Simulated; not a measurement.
**GaH$_{2}$, doublet: breathe scan**

Starting geometry (PBE0/def2-TZVP stationary point for this spin, not checked as a minimum):

```yaml
atoms:
  - { symbol: Ga, position_ang: [0.0000, -0.0222, 0.0000] }
  - { symbol: H, position_ang: [0.0000, 0.7688, -1.3831] }
  - { symbol: H, position_ang: [0.0000, 0.7688, 1.3831] }
```

From there all distances are scaled together; atoms are numbered as listed. Energies are in kcal/mol, counted from the starting geometry at the same level.

Basis aug-cc-pVDZ. Only valence electrons are correlated (noble-gas cores and the filled d shells of p-block atoms frozen). R marks a restricted (for open shells ROHF) determinant, U an unrestricted one. Active spaces: valence = (5e, 6o) chosen from the atoms' valence shells. No spin–orbit coupling is included, and no scalar relativity.

Unrestricted rows (U) aren't spin-pure: their determinants' ⟨S²⟩ exceeds S(S+1) by up to 0.81, so they mix in states of higher spin. Coupled cluster chose its determinant by a search with trial CCSD, here up to 0.85 eV above the lowest Hartree–Fock solution of its kind. Runs in a small pair space aren't shown, since their orbitals change along the scan. A value is left out where its run failed or describes another state than the reference as far as symmetry and spin tell, or, spin-broken singlets apart, can't be checked. So is a cluster or MP2 value whose T1 reaches 0.2, or 0.1 on a determinant over 1 eV above the lowest, or whose CCSD ends far below full CI on such a determinant.

Full CI is exact within this basis and frozen core; it isn't the basis-set limit. The frozen core follows each run's orbitals, which can shift R against U totals by a few meV for light atoms and by up to 0.1 eV past Ca.

```json
{"scale of all distances": "0.887", "full CI": "14.4", "error UHF": "-1.9", "error UCCSD": "-0.2", "error RCCSD(T)": "-0.1", "error BCCD(T)": "-0.1", "error RCCSDT(Q)": "0.0", "error MRCISD+Q(relaxed) (valence space)": "-0.2"}
{"scale of all distances": "1.000", "full CI": "0.0", "error UHF": "0.0", "error UCCSD": "0.0", "error RCCSD(T)": "0.0", "error BCCD(T)": "0.0", "error RCCSDT(Q)": "0.0", "error MRCISD+Q(relaxed) (valence space)": "0.0"}
{"scale of all distances": "1.138", "full CI": "7.9", "error UHF": "3.2", "error UCCSD": "0.4", "error RCCSD(T)": "0.2", "error BCCD(T)": "0.1", "error RCCSDT(Q)": "0.0", "error MRCISD+Q(relaxed) (valence space)": "0.1"}
{"scale of all distances": "1.312", "full CI": "30.1", "error UHF": "6.9", "error UCCSD": "1.1", "error RCCSD(T)": "0.4", "error BCCD(T)": "0.4", "error RCCSDT(Q)": "0.0", "error MRCISD+Q(relaxed) (valence space)": "0.1"}
{"scale of all distances": "1.526", "full CI": "54.8", "error UHF": "6.1", "error UCCSD": "1.8", "error RCCSD(T)": "0.8*", "error BCCD(T)": "0.9*", "error RCCSDT(Q)": "0.0*", "error MRCISD+Q(relaxed) (valence space)": "0.1"}
{"scale of all distances": "1.738", "full CI": "72.0", "error UHF": "1.1", "error UCCSD": "2.3", "error RCCSD(T)": "1.0*", "error BCCD(T)": "1.3*", "error RCCSDT(Q)": "0.0*", "error MRCISD+Q(relaxed) (valence space)": "0.1"}
{"scale of all distances": "2.022", "full CI": "87.6", "error UHF": "-7.1", "error UCCSD": "2.6", "error RCCSD(T)": "–", "error BCCD(T)": "–", "error RCCSDT(Q)": "–", "error MRCISD+Q(relaxed) (valence space)": "0.0"}
{"scale of all distances": "2.406", "full CI": "–", "error UHF": "–", "error UCCSD": "–", "error RCCSD(T)": "–", "error BCCD(T)": "–", "error RCCSDT(Q)": "–", "error MRCISD+Q(relaxed) (valence space)": "–"}
```

An asterisk marks runs whose energy the program itself flagged as in doubt.

Errors are those of relative energies. In total energy the starting point itself misses full CI by: UHF 49.6, UCCSD 0.9, RCCSD(T) 0.3, BCCD(T) 0.3, RCCSDT(Q) 0.0, MRCISD+Q(relaxed) (valence space) -0.6 kcal/mol.

Spread of the error over the points with a reference, to 2.022 (largest less smallest): RCCSDT(Q) 0.0 (6 of 7 points), MRCISD+Q(relaxed) (valence space) 0.4, RCCSD(T) 1.1 (6 of 7 points), BCCD(T) 1.4 (6 of 7 points), UCCSD 2.8, UHF 14.0 kcal/mol.

Going outwards, the relative energy of UHF first misses by more than 1.0 kcal/mol at 1.138.

Going outwards, the relative energy of UCCSD first misses by more than 1.0 kcal/mol at 1.312.

MRCISD+Q(relaxed) (valence space) stays parallel to the reference within 0.4 kcal/mol over the points shown.

Run times: 176 timed runs behind this (inputs of 3 atoms) took 0.54 to 41 s of wall time each (median 3 s), on one thread of Arm Neoverse V2. Among them: PBE/aug-cc-pVDZ (8 runs), 0.96 to 8.5 s each; PBE0/aug-cc-pVDZ (8 runs), 1.4 to 11 s each; BCCD(T)/aug-cc-pVDZ (8 runs), 1.6 to 9 s each; CCSD(T)/aug-cc-pVDZ (16 runs), 1.3 to 14 s each; CCSDT(Q)/aug-cc-pVDZ (16 runs), 10 to 41 s each. Launch command: `dft run in.yaml --threads 1 --pin off --events-out ev --progress --plain --max-ram 2393MiB`. The times give a sense of scale, and aren't a controlled comparison. The hosts were shared, so the times are rough. The program was a development build.
